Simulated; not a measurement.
**TA phonon frequency at L of zinc-blende HgS (metastable phase) at several levels of theory**

No measured value is used here.

```json
[
 {"level (code)": "LDA", "value (cm⁻¹)": "24", "cell (Å³/atom)": "24.54"},
 {"level (code)": "PBE", "value (cm⁻¹)": "24", "cell (Å³/atom)": "26.88"},
 {"level (code)": "PBEsol", "value (cm⁻¹)": "24", "cell (Å³/atom)": "25.36"},
 {"level (code)": "HSE06", "value (cm⁻¹)": "26", "cell (Å³/atom)": "25.97"},
 {"level (code)": "PBE0", "value (cm⁻¹)": "26", "cell (Å³/atom)": "25.92"}
]
```

Density-functional levels without +SOC have no spin–orbit coupling. LDA, PBE, PBEsol: the solid has no gap at this level, which affects its response. Each level is taken at its own relaxed cell. K meshes differ between the levels. The program's density-functional and Hartree–Fock values are scalar-relativistic unless marked +SOC, with PAW data made under PBE.

The program is a code for electronic structure.
